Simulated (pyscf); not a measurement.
Structures and frequencies: ωB97X-D3(BJ)/def2-SVP in PySCF.

Task: Estimate the classical barrier height and the reaction energy of H₃C–GaH–OH + water (H₂O) -> H₃C–Ga(OH)–OH + hydrogen (H₂) at HF/def2-TZVP. The step runs on the singlet surface, breaks Ga–H, H–O and forms Ga–O, H–H; take the separated reactants as zero.

Result: ΔE‡ = 25.4 kcal/mol, ΔE = -9.7 kcal/mol. ωB97M-D3(BJ)/def2-TZVP gives 13.4 kcal/mol and -10.7 kcal/mol. Zero-point energy shifts the barrier by -0.6 kcal/mol. It is a four-centre exchange, with an imaginary mode of 1285i cm⁻¹. On the reactant side the descent ends in an adduct with a Ga–O contact (not fully relaxed), 15.9 kcal/mol under the separated species and 27.9 kcal/mol under the saddle at ωB97X-D3(BJ)/def2-TZVP. What is counted as formed (Ga–O) is already present as a longer contact in the reactant adduct; forming that adduct is a step of its own. At the saddle there is also a short Ga–H contact that neither side keeps. This is the saddle that the search found; another between the same sides may lie lower. Elements up to Kr have no core potential and no relativistic terms here.
